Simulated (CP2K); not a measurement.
**AlSiH5O (SMILES O[SiH2][AlH2]) at AM1**

What is the energy change on altering one bond length of AlSiH5O at AM1? 

The results are computed with CP2K 2026.2.

2 further runs of the same task are left out: 2 set aside as unsound or not needed.

## Step 1: The structure to begin with

AlSiH5O has 8 atoms, charge 0, and is taken as a singlet. As SMILES, `O[SiH2][AlH2]`. Geometry: a rough force-field guess. This is one conformer, not always the lowest.

Bond lengths: O1–Si2 1.687 Å, Si2–Al3 2.335 Å, O1–H4 1.028 Å, Si2–H5 1.484 Å, Si2–H6 1.483 Å, Al3–H7 1.651 Å, Al3–H8 1.555 Å. Angles: O1–Si2–Al3 106.9°, O1–Si2–H5 109.5°, O1–Si2–H6 111.4°, Al3–Si2–H5 109.6°, Al3–Si2–H6 109.9°, Si2–O1–H4 99.9°, Si2–Al3–H7 117.3°, Si2–Al3–H8 119.7°, H5–Si2–H6 109.4°, H7–Al3–H8 112.3°.

## Step 2: Energy and gradient at AM1

molecule.inp

```
&GLOBAL
  PROJECT molecule
  RUN_TYPE ENERGY_FORCE
  PRINT_LEVEL MEDIUM
&END GLOBAL
&FORCE_EVAL
  METHOD QUICKSTEP
  &DFT
    &QS
      METHOD AM1
      EPS_DEFAULT 1.0E-10
      &SE
        &COULOMB
          CUTOFF [angstrom] 50
          RC_RANGE [angstrom] 0
        &END COULOMB
        &EXCHANGE
          CUTOFF [angstrom] 50
          RC_RANGE [angstrom] 0
        &END EXCHANGE
      &END SE
    &END QS
    &POISSON
      PERIODIC NONE
      POISSON_SOLVER ANALYTIC
    &END POISSON
    &SCF
      SCF_GUESS ATOMIC
      EPS_SCF 1.0E-06
      MAX_SCF 150
      ADDED_MOS 4
      &DIAGONALIZATION
        ALGORITHM STANDARD
      &END DIAGONALIZATION
      &MIXING
        METHOD DIRECT_P_MIXING
        ALPHA 0.4
      &END MIXING
    &END SCF
    &PRINT
      &MOMENTS
        PERIODIC F
        REFERENCE COM
        MAX_MOMENT 1
      &END MOMENTS
      &MO ON
        ENERGIES T
        OCCUPATION_NUMBERS T
        NDIGITS 6
        &EACH
          QS_SCF 0
        &END EACH
        ADD_LAST NUMERIC
      &END MO
      &HIRSHFELD OFF
      &END HIRSHFELD
    &END PRINT
  &END DFT
  &SUBSYS
    &CELL
      ABC 12.7 12.1 10.4
      PERIODIC NONE
    &END CELL
    &COORD
      O      4.458550     6.298350     4.471950
      Si     5.826650     7.053450     5.106550
      Al     7.086450     5.398350     6.167850
      H      4.002350     7.104850     4.026850
      H      6.619650     7.651550     4.003450
      H      5.459850     8.110450     6.079550
      H      8.697650     5.328750     5.814150
      H      6.470350     3.989550     6.396550
    &END COORD
  &END SUBSYS
  &PRINT
    &FORCES ON
    &END FORCES
  &END PRINT
&END FORCE_EVAL
```

The run is started by

```bash
$ OMP_NUM_THREADS=1 cp2k.psmp molecule.inp > molecule.out
```

The program printed:

```text
CP2K| version string:                                       CP2K version 2026.2
[...]
 GLOBAL| Method name                                                        CP2K
[...]
 GLOBAL| Run type                                                   ENERGY_FORCE
[...]
                             - Atoms:                                          8
[...]
                             - Spherical basis functions:                     17
[...]
 Number of electrons:                                                         18
[...]
     1 P_Mix/Diag. 0.40E+00    0.0     0.80126358       -15.6801270281 -1.57E+01
[...]
    18 DIIS/Diag.  0.20E-06    0.0     0.00000096       -19.1676354335 -8.05E-12
  *** SCF run converged in    18 steps ***
  Core-core repulsion energy [eV]:                            709.91967196233145
  Core Hamiltonian energy [eV]:                              -817.49528197928475
  Two-electron integral energy [eV]:                         -828.00455077243691
  Electronic energy [eV]:                                   -1231.49755736550333
  Total energy [eV]:                                         -521.57788540317188
  Atomic reference energy [eV]:                               520.53096363912039
  Heat of formation [kcal/mol]:                               -24.14259132897845
[...]
 SE_DIPOLE| Moment [Debye]         -0.21237333      -1.82549564      -0.59266190
 SE_DIPOLE| Derivative [a.u.]       0.00000000       0.00000000       0.00000000
 ENERGY| Total FORCE_EVAL ( QS ) energy [hartree]            -19.167635433488517
 FORCES| Atomic forces [hartree/bohr]
 FORCES|   Atom     x               y               z               |f|
 FORCES|      1 -6.88827637E-02  2.73375423E-02 -4.57679523E-02   8.71027084E-02
 FORCES|      2  4.63056099E-02  4.16403259E-02  2.35552222E-02   6.65805883E-02
 FORCES|      3  4.77941905E-02 -4.63443909E-02 -1.38906548E-02   6.80076283E-02
 FORCES|      4  8.47782091E-03 -4.76074683E-02  1.53757539E-02   5.07420762E-02
 FORCES|      5 -2.37371747E-03 -2.58007330E-03  7.09564704E-03   7.91451324E-03
 FORCES|      6  2.84737948E-03 -3.71116941E-03 -4.98058908E-03   6.83276049E-03
 FORCES|      7 -4.46140515E-02  4.20728121E-03  1.61980601E-02   4.76496795E-02
 FORCES|      8  1.04455319E-02  2.70579526E-02  2.41451305E-03   2.91044981E-02
 FORCES| Sum    -9.71445147E-17 -1.24900090E-16 -3.40005801E-16
 FORCES| Total atomic force                                       3.75021378E-16
[...]
```

It took 0.28 s on 1 thread of Arm Neoverse V1, shared host.

## Step 3: The distorted shape, same level

gas.inp

```
&GLOBAL
  PROJECT gas
  RUN_TYPE ENERGY_FORCE
  PRINT_LEVEL MEDIUM
&END GLOBAL

&FORCE_EVAL
  METHOD QUICKSTEP
  &DFT
    ! Quickstep
    &QS
      METHOD AM1
      EPS_DEFAULT 1.0E-10
      &SE
        &COULOMB
          CUTOFF [angstrom] 50
          RC_RANGE [angstrom] 0
        &END COULOMB
        &EXCHANGE
          CUTOFF [angstrom] 50
          RC_RANGE [angstrom] 0
        &END EXCHANGE
      &END SE
    &END QS
    ! cluster boundary conditions
    &POISSON
      PERIODIC NONE
      POISSON_SOLVER ANALYTIC
    &END POISSON
    &SCF
      SCF_GUESS ATOMIC
      EPS_SCF 1.0E-06
      MAX_SCF 150
      ADDED_MOS 4
      &DIAGONALIZATION
        ALGORITHM STANDARD
      &END DIAGONALIZATION
      &MIXING
        METHOD DIRECT_P_MIXING
        ALPHA 0.4
      &END MIXING
    &END SCF
    &PRINT
      &MOMENTS
        PERIODIC F
        REFERENCE COM
        MAX_MOMENT 1
      &END MOMENTS
      &MO ON
        ENERGIES T
        OCCUPATION_NUMBERS T
        NDIGITS 6
        &EACH
          QS_SCF 0
        &END EACH
        ADD_LAST NUMERIC
      &END MO
      &HIRSHFELD OFF
      &END HIRSHFELD
    &END PRINT
  &END DFT
  &SUBSYS
    &CELL
      ABC 12.7 12.6 10.5
      PERIODIC NONE
    &END CELL
    &COORD
      O      4.458550     6.794876     4.481930
      Si     5.826650     7.549975     5.116530
      Al     7.086450     5.894875     6.177830
      H      4.002350     7.601376     4.036830
      H      6.619650     8.148075     4.013430
      H      5.459850     8.606976     6.089530
      H      8.697650     5.825276     5.824130
      H      6.254727     3.993024     6.486570
    &END COORD
  &END SUBSYS
  ! extra output
  &PRINT
    &FORCES ON
    &END FORCES
  &END PRINT
&END FORCE_EVAL
```

The run is started by

```bash
$ OMP_NUM_THREADS=1 cp2k.psmp -i gas.inp > gas.out 2>&1
```

The program printed:

```text
CP2K| version string:                                       CP2K version 2026.2
[...]
 GLOBAL| Method name                                                        CP2K
[...]
 GLOBAL| Run type                                                   ENERGY_FORCE
[...]
                             - Atoms:                                          8
[...]
                             - Spherical basis functions:                     17
[...]
 Number of electrons:                                                         18
[...]
     1 P_Mix/Diag. 0.40E+00    0.0     0.79464677       -15.7125889298 -1.57E+01
[...]
    18 DIIS/Diag.  0.18E-06    0.0     0.00000094       -19.1017395498 -7.55E-12
  *** SCF run converged in    18 steps ***
  Core-core repulsion energy [eV]:                            701.11546197558062
  Core Hamiltonian energy [eV]:                              -815.83126052405908
  Two-electron integral energy [eV]:                         -810.13793733988371
  Electronic energy [eV]:                                   -1220.90022919400076
  Total energy [eV]:                                         -519.78476721842026
  Atomic reference energy [eV]:                               520.53096363912039
  Heat of formation [kcal/mol]:                                17.20769961490937
[...]
 SE_DIPOLE| Moment [Debye]         -0.22789467      -1.82645001      -0.51552131
 SE_DIPOLE| Derivative [a.u.]       0.00000000       0.00000000       0.00000000
 ENERGY| Total FORCE_EVAL ( QS ) energy [hartree]            -19.101739549831663
 FORCES| Atomic forces [hartree/bohr]
 FORCES|   Atom     x               y               z               |f|
 FORCES|      1 -6.88196519E-02  2.75414807E-02 -4.58640351E-02   8.71675820E-02
 FORCES|      2  4.52442282E-02  4.03216274E-02  2.38056032E-02   6.51120616E-02
 FORCES|      3  3.17346587E-02 -8.16520564E-02 -5.85135984E-03   8.77974105E-02
 FORCES|      4  8.41949652E-03 -4.75961228E-02  1.53572474E-02   5.07161106E-02
 FORCES|      5 -2.20692470E-03 -2.76280933E-03  7.26204638E-03   8.07718699E-03
 FORCES|      6  3.00098878E-03 -3.81116015E-03 -4.96589001E-03   6.94196938E-03
 FORCES|      7 -4.50669734E-02  2.60468152E-03  1.65129977E-02   4.80676144E-02
 FORCES|      8  2.76941778E-02  6.53543590E-02 -6.25660985E-03   7.12552096E-02
 FORCES| Sum     2.35922393E-16  2.49800181E-16 -1.83880688E-16
 FORCES| Total atomic force                                       3.89707086E-16
[...]
```

Wall time 0.28 s (1 thread of Arm Neoverse V1, shared host).

## Step 4: Outcome

Level: AM1.

| quantity | value |
| --- | --- |
| first shape: total energy | -19.16764 Eh |
| first shape: dipole moment | 1.93 D |
| first shape: HOMO energy | -9.93 eV |
| first shape: LUMO energy | -1.89 eV |
| first shape: HOMO–LUMO gap | 8.03 eV |
| first shape: heat of formation at this unrelaxed shape | -24.1 kcal/mol |
| first shape: largest force on an atom | 4.479 eV/Å |
| distorted shape: total energy | -19.10174 Eh |
| distorted shape: dipole moment | 1.91 D |
| distorted shape: HOMO energy | -9.49 eV |
| distorted shape: LUMO energy | -1.87 eV |
| distorted shape: HOMO–LUMO gap | 7.62 eV |
| distorted shape: heat of formation at this unrelaxed shape | 17.2 kcal/mol |
| distorted shape: largest force on an atom | 4.515 eV/Å |
| energy change with the Al3–H8 bond stretched from 1.555 to 2.099 Å | 1.793 eV |

In words: With the Al3–H8 bond stretched from 1.555 to 2.099 Å the energy rises by 1.79 eV (41 kcal/mol). The first shape isn't relaxed at this level, so the change isn't measured from a minimum. The largest force (first shape) is 4.48 eV/Å: the shape isn't a stationary point for this species at this level.
